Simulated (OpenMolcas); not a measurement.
# triplet C2H4, step by step

We compute a single-point energy (UHF/STO-3G), then a single-point energy (CASSCF(2,2)/STO-3G), then the energy (CASPT2(2,2)/STO-3G), then the energy (SC-NEVPT2(2,2)/STO-3G), then a single-point energy (MRCI(2,2)/STO-3G) of triplet C2H4. 

The calculation is run with OpenMolcas 26.06.

### Step 1. The system as given

The species is C2H4 (6 atoms), meant as a triplet with charge 0. SMILES of the parent species: `C=C`. Geometry: relaxed at GFN2-xTB. That shape belongs to the parent species and isn't relaxed for this state.

Bond lengths: C1–C2 1.316 Å, C1–H3 1.078 Å, C1–H4 1.078 Å, C2–H5 1.078 Å, C2–H6 1.078 Å. Angles: C1–C2–H5 122.0°, C1–C2–H6 122.0°, C2–C1–H3 122.0°, C2–C1–H4 122.0°, H5–C2–H6 116.0°, H3–C1–H4 116.0°.

### Step 2. The energy at UHF/STO-3G (run 1)

Contents of step1.inp:

```
&GATEWAY
BasLib
$CurrDir
Coord
6
angstrom
C       -0.086880      -0.636790      -0.142220
C        0.086650       0.636720       0.142160
H        0.031180      -1.409010       0.600400
H       -0.356240      -0.969850      -1.131230
H       -0.029250       1.409080      -0.600620
H        0.354540       0.969850       1.131520
Basis
STO-3G
Group
NoSym
&SEWARD
&SCF
UHF
Spin
3
Scramble
0.25
PrOrbitals
1 1
```

The basis set STO-3G is read from a file made from the Basis Set Exchange's data (not shown).

On the command line:

```sh
$ export MOLCAS_MEM=1860
$ pymolcas step1.inp > step1.log
```

The program printed:

```text
--- Start Module: gateway ---
[...]
--- Stop Module: gateway /rc=_RC_ALL_IS_WELL_ ---
--- Start Module: seward ---
[...]
      Basis functions           14
--- Stop Module: seward /rc=_RC_ALL_IS_WELL_ ---
--- Start Module: scf ---
[...]
       Convergence after  13 Iterations
[...]
::    Total SCF energy                                -76.9358494540
[...]
      Total spin, S                                     1.0069197018
[...]
      Total electronic charge=   16.000000
      Total            charge=   -0.000000
[...]
      Dipole Moment (debye):
      Origin of the operator (angstrom)=   -0.0001   -0.0000   -0.0000
                   X=  2.7124E-04               Y= -5.3264E-05               Z= -6.7623E-05           Total=  2.8458E-04
      Quadrupole Moment (debye*angstrom):
[...]
--- Stop Module: scf /rc=_RC_ALL_IS_WELL_ ---
[...]
```

Wall time 1.6 s (1 thread of Arm Neoverse V2, shared host); peak memory 0.36 GiB.

### Step 3. The energy at CASSCF(2,2)/STO-3G (run 2)

Contents of step2.input:

```
&gateway
baslib = $CurrDir
coord
6
angstrom
C       -0.086880      -0.636790      -0.142220
C        0.086650       0.636720       0.142160
H        0.031180      -1.409010       0.600400
H       -0.356240      -0.969850      -1.131230
H       -0.029250       1.409080      -0.600620
H        0.354540       0.969850       1.131520
basis = STO-3G
group = NoSym
&seward
&rasscf
fileorb = $CurrDir/step1.UnaOrb
spin = 3
nactel = 2 0 0
inactive = 7
ras2 = 2
orblisting = Nothing
```

The basis set STO-3G is read from a file made from the Basis Set Exchange's data (not shown).

On the command line:

```sh
$ export MOLCAS_MEM=1860
$ pymolcas step2.input > step2.log
```

The program printed:

```text
--- Start Module: gateway ---
[...]
--- Stop Module: gateway /rc=_RC_ALL_IS_WELL_ ---
--- Start Module: seward ---
[...]
      Basis functions           14
--- Stop Module: seward /rc=_RC_ALL_IS_WELL_ ---
--- Start Module: rasscf ---
[...]
      Number of active orbitals                  2
[...]
      Spin quantum number                      1.0
[...]
      Active orbitals                            2
[...]
      Number of CSFs                             1
[...]
      Number of root(s) required                 1
[...]
      Convergence after  5 iterations
[...]
      printout of CI-coefficients larger than  0.05 for root  1
      energy=     -76.928954
      conf/sym  11     Coeff  Weight
             1  uu   1.00000 1.00000
      Natural orbitals and occupation numbers for root  1
      sym 1:   1.000000   1.000000
      ************************************************************************************************************************
      *                                                    Final results                                                     *
[...]
::    RASSCF root number  1 Total energy:    -76.92895405
[...]
      Total electronic charge=   16.000000
      Total            charge=   -0.000000
[...]
      Dipole Moment (debye):
      Origin of the operator (angstrom)=   -0.0001   -0.0000   -0.0000
                   X=  2.8387E-04               Y= -5.3270E-05               Z= -6.8044E-05           Total=  2.9673E-04
      Quadrupole Moment (debye*angstrom):
[...]
--- Stop Module: rasscf /rc=_RC_ALL_IS_WELL_ ---
[...]
```

Run time: 1.5 s. Hardware: 1 thread of Arm Neoverse V2, shared host; peak memory 0.37 GiB.

### Step 4. The energy at CASPT2(2,2)/STO-3G (run 3)

Contents of step3.input:

```
* C2H4 CASPT2

&gateway
 baslib=$CurrDir
 coord
 6
 angstrom
 C       -0.086880      -0.636790      -0.142220
 C        0.086650       0.636720       0.142160
 H        0.031180      -1.409010       0.600400
 H       -0.356240      -0.969850      -1.131230
 H       -0.029250       1.409080      -0.600620
 H        0.354540       0.969850       1.131520
 basis=STO-3G
 group=NoSym

&seward

&rasscf
 fileorb=$CurrDir/step2.RasOrb
 spin=3
 nactel=2 0 0
 inactive=7
 ras2=2
 orblisting=Nothing

&caspt2
 imaginary=0.1
 frozen=2
```

The basis set STO-3G is read from a file made from the Basis Set Exchange's data (not shown).

On the command line:

```sh
$ export MOLCAS_MEM=1860
$ pymolcas step3.input > step3.log
```

The program printed:

```text
--- Start Module: gateway ---
[...]
--- Stop Module: gateway /rc=_RC_ALL_IS_WELL_ ---
[...]
      Basis functions           14
[...]
--- Start Module: rasscf ---
[...]
      Number of active orbitals                  2
[...]
      Spin quantum number                      1.0
[...]
      Active orbitals                            2
[...]
      Number of CSFs                             1
[...]
      Number of root(s) required                 1
[...]
      Convergence after  4 iterations
[...]
      printout of CI-coefficients larger than  0.05 for root  1
      energy=     -76.928954
      conf/sym  11     Coeff  Weight
             1  uu   1.00000 1.00000
      Natural orbitals and occupation numbers for root  1
      sym 1:   1.000000   1.000000
      ************************************************************************************************************************
      *                                                    Final results                                                     *
[...]
::    RASSCF root number  1 Total energy:    -76.92895405
[...]
      Total electronic charge=   16.000000
      Total            charge=   -0.000000
[...]
      Dipole Moment (debye):
      Origin of the operator (angstrom)=   -0.0001   -0.0000   -0.0000
                   X=  2.8279E-04               Y= -5.3221E-05               Z= -6.7941E-05           Total=  2.9567E-04
      Quadrupole Moment (debye*angstrom):
[...]
--- Stop Module: rasscf /rc=_RC_ALL_IS_WELL_ ---
--- Start Module: caspt2 ---
[...]
      E2 (Variational):          -0.0707871248
      Total energy:             -76.9997411728
[...]
      Reference weight:           0.97333
[...]
::    CASPT2 Root  1     Total energy:    -76.99974117
[...]
--- Stop Module: caspt2 /rc=_RC_ALL_IS_WELL_ ---
[...]
```

Run time: 1.6 s. Hardware: 1 thread of Arm Neoverse V2, shared host; peak memory 0.37 GiB.

### Step 5. The energy at SC-NEVPT2(2,2)/STO-3G (run 4)

Contents of step4.inp:

```
&GATEWAY
  BASLIB=$CurrDir
  COORD
  6
  angstrom
  C       -0.086880      -0.636790      -0.142220
  C        0.086650       0.636720       0.142160
  H        0.031180      -1.409010       0.600400
  H       -0.356240      -0.969850      -1.131230
  H       -0.029250       1.409080      -0.600620
  H        0.354540       0.969850       1.131520
  BASIS=STO-3G
  GROUP=NoSym

&SEWARD

&RASSCF
  FILEORB=$CurrDir/step2.RasOrb
  SPIN=3
  NACTEL=2 0 0
  INACTIVE=7
  RAS2=2
  ORBLISTING=Nothing

&CASPT2
  SC-NEVPT2
  FROZEN=2
```

The basis set STO-3G is read from a file made from the Basis Set Exchange's data (not shown).

On the command line:

```sh
$ export MOLCAS_MEM=1860
$ pymolcas step4.inp > step4.log
```

The program printed:

```text
--- Start Module: gateway ---

                                              &GATEWAY

                       available to each process: 1.9 GB of memory, 1 thread

 Basis Set     1 Label: C.STO-3G
 Basis set is read from library:.
 basistype.tbl is not found

 Basis Set     2 Label: H.STO-3G
 Basis set is read from library:.
 basistype.tbl is not found

++    Symmetry information:
      ---------------------

                    Character Table for C1

[... 229 lines left out ...]
      Note: transformation to natural orbitals
[... 7 lines left out ...]
      Natural orbitals and occupation numbers for root  1
[... 20 lines left out ...]
      Final state energy(ies):
[... 60 lines left out ...]
      Natural orbitals for root   1 are written to the RASORB.1 file
[... 75 lines left out ...]
 Compute H0 matrices for state    1
[... 14 lines left out ...]
--- Stop Module: caspt2 /rc=-6 ---

.########################.
.# Non-zero return code #.
.########################.

    Timing: Wall=1.43 User=1.02 System=0.40
```

It took 1.6 s on 1 thread of Arm Neoverse V2, shared host; peak memory 0.37 GiB.

The job broke off with an error.

### Step 6. The energy at MRCI(2,2)/STO-3G (run 5)

Contents of step5.input:

```
* C2H4 MRCI

&GATEWAY
 BasLib = $CurrDir
 Coord
 6
 angstrom
 C       -0.086880      -0.636790      -0.142220
 C        0.086650       0.636720       0.142160
 H        0.031180      -1.409010       0.600400
 H       -0.356240      -0.969850      -1.131230
 H       -0.029250       1.409080      -0.600620
 H        0.354540       0.969850       1.131520
 Basis = STO-3G
 Group = NoSym

&SEWARD

&RASSCF
 FileOrb = $CurrDir/step2.RasOrb
 Spin = 3
 Nactel = 2 0 0
 Inactive = 7
 Ras2 = 2
 OrbListing = Nothing

&MOTRA
 LumOrb
 Frozen = 2

&GUGA
 Electrons = 12
 Spin = 3
 Inactive = 5
 Active = 2
 CIAll = 1

&MRCI
 SDCI
```

The basis set STO-3G is read from a file made from the Basis Set Exchange's data (not shown).

On the command line:

```sh
$ export MOLCAS_MEM=1860
$ pymolcas step5.input > step5.log
```

The program printed:

```text
--- Start Module: gateway ---
[...]
--- Stop Module: gateway /rc=_RC_ALL_IS_WELL_ ---
[...]
      Basis functions           14
[...]
      Number of active orbitals                  2
[...]
      Spin quantum number                      1.0
[...]
      Active orbitals                            2
[...]
      Number of CSFs                             1
[...]
      Number of root(s) required                 1
[...]
      Convergence after  4 iterations
[...]
      printout of CI-coefficients larger than  0.05 for root  1
      energy=     -76.928954
      conf/sym  11     Coeff  Weight
             1  uu   1.00000 1.00000
      Natural orbitals and occupation numbers for root  1
      sym 1:   1.000000   1.000000
      ************************************************************************************************************************
      *                                                    Final results                                                     *
[...]
::    RASSCF root number  1 Total energy:    -76.92895405
[...]
      Dipole Moment (debye):
      Origin of the operator (angstrom)=   -0.0001   -0.0000   -0.0000
                   X=  2.8279E-04               Y= -5.3221E-05               Z= -6.7941E-05           Total=  2.9567E-04
      Quadrupole Moment (debye*angstrom):
[...]
--- Start Module: guga ---
[...]
--- Stop Module: guga /rc=_RC_ALL_IS_WELL_ ---
--- Start Module: mrci ---
[...]
       (But an ACPF correction will be computed)
       USE THE DEFAULT ACPF G-VALUE GFAC=  0.16666666666666666
[...]
                      CI ENERGY:   -77.02854920
[...]
                ACPF CORRECTION:    -0.00491817
[...]
      Total electronic charge=   16.000000
      Total            charge=    0.000000
[...]
     ACPF CORRECTION:     -0.00491817
[...]
  CI State   1     Total energy:    -77.02854920     QDav:     -0.00596068     QACPF:     -0.00491817
[...]
```

Wall time 1.7 s (1 thread of Arm Neoverse V2, shared host); peak memory 0.37 GiB.

### Step 7. Outcome

| quantity | value |
| --- | --- |
| run 1, UHF/STO-3G: total energy | -76.93585 Eh |
| run 1, UHF/STO-3G: dipole moment | 0.00 D |
| run 1, UHF/STO-3G: HOMO energy (highest over α and β) | -5.34 eV |
| run 1, UHF/STO-3G: LUMO energy (lowest over α and β) | 5.02 eV |
| run 1, UHF/STO-3G: ⟨S²⟩ | 2.021 |
| run 2, CASSCF(2,2)/STO-3G: total energy | -76.92895 Eh |
| run 2, CASSCF(2,2)/STO-3G: dipole moment (CASSCF density) | 0.00 D |
| run 3, CASPT2(2,2)/STO-3G: total energy | -76.99974 Eh |
| run 3, CASPT2(2,2)/STO-3G: dipole moment (CASSCF density) | 0.00 D |
| run 5, MRCI(2,2)/STO-3G: total energy | -77.02855 Eh |
| run 5, MRCI(2,2)/STO-3G: dipole moment (CASSCF density) | 0.00 D |
| run 4, SC-NEVPT2(2,2)/STO-3G | no result (crashed) |

Mulliken charges (run 2, CASSCF(2,2)/STO-3G) run from -0.12 on C1 to +0.06 on H3; they depend strongly on the basis. Mulliken charges (run 5, MRCI(2,2)/STO-3G) of the CASSCF density run from -0.12 on C1 to +0.06 on H3; they depend strongly on the basis. 1 of the 5 runs did not end normally.
